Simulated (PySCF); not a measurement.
## Calibrating a computed gas-phase basicity (−ΔG)

Level of theory: ωB97X-D3(BJ)/def2-TZVP single points in PySCF, grid level 2; every species was optimised with PBE0-D3(BJ)/def2-SVP. ωB97X-D3(BJ) is ωB97X-V with D3(BJ) in place of VV10. Zero-point and thermal terms (298.15 K, 1 bar) come from unscaled PBE0-D3(BJ)/def2-SVP harmonic frequencies, with soft modes damped to free rotors in the entropy.

| molecule | computed / kJ/mol | measured / kJ/mol |
| --- | --- | --- |
| cyanoacetylene, `C#CC#N` (C3HN) | 729 | 720 |
| butyronitrile, `CCCC#N` (C4H7N) | 781 | 768 |
| `CC(C)C#N` (C4H7N) | 785 | 773 |
| pyrazine, `c1cnccn1` (C4H4N2) | 857 | 847 |
| ethanimine, `CC=N` (C2H5N) | 894 | 853 |
| N-ethylmethylamine, `CCNC` (C3H9N) | 920 | ? |
| `Cn1ccnc1` (C4H6N2) | 946 | 928 |
| 2-methylimidazole, `Cc1ncc[nH]1` (C4H6N2) | 950 | 930 |

**Question.** Fit a straight line to the complete rows and predict the measured value of N-ethylmethylamine, `CCNC` (C3H9N).

**Answer.** measured = 38.8 + 0.9336·computed (7 points, rms 9 kJ/mol, correlation 0.993). At 920 this gives 898 kJ/mol; the measured value is 909 kJ/mol, so the fit is off by 11.

Measured values: NIST Chemistry WebBook, evaluated or the median of agreeing entries.

ethanimine: the gap is larger than usual, and may come from another state, site, conformer or species, from the functional or basis, or from an outlying measurement.

(N-ethylmethylamine) Hardware: 1 thread of Arm Neoverse V2, shared with other jobs. Command: `OMP_NUM_THREADS=1 python redox_run.py task.json out`. Structures, frequencies and single points: 6.1 min.
